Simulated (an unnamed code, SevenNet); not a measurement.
Polycrystal shear modulus (GPa) of 27 elemental metals, computed with the machine-learned potential SevenNet-l3i5 (trained on PBE and PBE+U data) and with r²SCAN (PAW; the unnamed code). The set holds measured phases with no doubt noted on the run or the magnetic state but for the caveats below. 4 more of the class have both values but aren't in it, for one of these reasons: built or high-temperature cells, doubts on the run or the magnetic state, unlike cells, values of zero, layered or molecular crystals. Solids without a value at one level (not run, failed, or a magnetic order lost), or held back for tests, aren't counted.

All rows, in order of the shift (worked out from unrounded values):

| solid | SevenNet-l3i5 | r²SCAN | shift (%) |
|---|---|---|---|
| bcc Ba | 10.3 | 6.15 | -41 |
| fcc Pd | 53.3 | 39.5 | -26 |
| fcc Sr | 6.76 | 5.19 | -23 |
| hcp Sc | 33.0 | 27.6 | -16.4 |
| fcc Pt | 56.9 | 52.0 | -8.5 |
| fcc Ca | 7.18 | 9.46 | +32 |
| fcc Ag | 21.6 | 29.8 | +38 |
| fcc Cu | 40.2 | 59.2 | +47 |
| fcc Rh | 102 | 164 | +60 |
| hcp Y | 14.2 | 24.7 | +74 |
| hcp Zr | 21.7 | 40.9 | +88 |
| fcc Ir | 123 | 239 | +95 |
| fcc Al | 17.6 | 35.5 | +101 |
| body-centred tetragonal In | 2.04 | 4.34 | +112 |
| double-hcp La | 6.25 | 13.8 | +120 |
| hcp Mg | 10.8 | 23.9 | +120 |
| fcc Au | 9.66 | 22.7 | +135 |
| hcp Re | 73.6 | 181 | +147 |
| hcp Os | 114 | 281 | +147 |
| hcp Ru | 84.8 | 210 | +148 |
| hcp Tc | 53.7 | 146 | +172 |
| hcp Be | 61.2 | 173 | +182 |
| hcp Ti | 17.1 | 51.9 | +203 |
| hcp Zn | 16.9 | 52.7 | +211 |
| hcp Tl | 0.95 | 4.10 | +331 |
| fcc Pb | 2.26 | 10.3 | +356 |
| hcp Cd | 4.48 | 24.7 | +450 |

The shift from SevenNet-l3i5 to r²SCAN has a median of +112 %, and eight in ten lie between -19.1 % and +259 %; r²SCAN is the larger in 22 of 27. Each level is at its own cell, so the shift holds the change of volume too.

The unnamed code's runs of these crystals have no spin polarisation. A magnetic state wasn't tried for fcc Pd, hcp Sc, fcc Pt, hcp Ti, hcp Y, fcc Rh with meta-GGA or hybrid levels, which favour moments.

Spin–orbit coupling is left out, also for the solids with elements from indium on (body-centred tetragonal In, fcc Pt, hcp Os, bcc Ba, double-hcp La, hcp Tl, fcc Ir, hcp Re, fcc Pb, fcc Au); its size isn't shown.

Each level is taken at its own relaxed cell. The unnamed code's density-functional and Hartree–Fock values are scalar-relativistic unless marked +SOC, with PAW data made under PBE.
